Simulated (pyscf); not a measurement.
F–N(F)–F + hydrogen (H₂) -> hydrogen fluoride (HF) + F–NH–F, a four-centre exchange (singlet surface; F–N, H–H broken, F–H, H–N formed). Structures and frequencies: ωB97X-D3(BJ)/def2-SVP in PySCF. Energies in kcal/mol from the separated reactants.

Small-basis levels: PySCF, no dispersion term, spherical d functions. 

Problem. In single points HF/6-31G* puts the saddle at 122.5 kcal/mol and the reaction energy at -49.9 kcal/mol. Should these be trusted to within a few kcal/mol? Compare with ωB97M-D3(BJ)/def2-TZVP.

Solution. ωB97M-D3(BJ)/def2-TZVP gives ΔE‡ = 82.7 kcal/mol and ΔE = -49.6 kcal/mol. HF/6-31G* lies 39.9 kcal/mol over it in the barrier and 0.4 kcal/mol under it in the reaction energy, so on this step it does not hold to within 3.0 kcal/mol. ωB97M-D3(BJ)/def2-TZVP has limits of its own. The same reactants have a lower exit, to F• + F–N•–F + H₂ (no saddle counted: cutting one bond costs +59.0 kcal/mol at ωB97M-D3(BJ)/def2-TZVP, against +82.7 kcal/mol here). This is the saddle that the search found; another between the same sides may lie lower. The closed-shell solution at the saddle is unstable to symmetry breaking, so a lower, spin-polarised one exists there; the barriers above are for the closed-shell state and may be too high, while the reaction energy is not touched by this.
